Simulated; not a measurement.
A calculation on 1T (CdI2-type) TaSe₂ (undistorted form, which takes a superstructure on cooling) returned lattice constant a 3.495 Å, lattice parameter c 6.972 Å, equilibrium volume per atom 24.58 Å³/atom.

### Question
Which level of theory produced these numbers?
(A) PBE-D3(BJ)
(B) PBE+SOC
(C) PBEsol
(D) RPBE

### Answer
B, PBE+SOC

The others give: PBEsol 3.429 Å, 6.281 Å, 21.32 Å³/atom; RPBE 3.536 Å, 8.408 Å, 30.35 Å³/atom; PBE-D3(BJ) 3.440 Å, 6.146 Å, 21.00 Å³/atom.

Unless a cell is named, each level is at its own relaxed cell (PBE+SOC 24.58, PBE-D3(BJ) 21.00, PBEsol 21.32, RPBE 30.35 Å³/atom).

Caveats: the cell comes from a level without a dispersion term, which matters for the spacing of layers, chains or molecules (PBEsol, RPBE, PBE+SOC); the relaxation could not lower the start's symmetry, so the cell can be a saddle point above a distorted one (PBEsol, RPBE, PBE-D3(BJ), PBE+SOC). The program's density-functional and Hartree–Fock values are scalar-relativistic unless marked +SOC, with PAW data made under PBE.
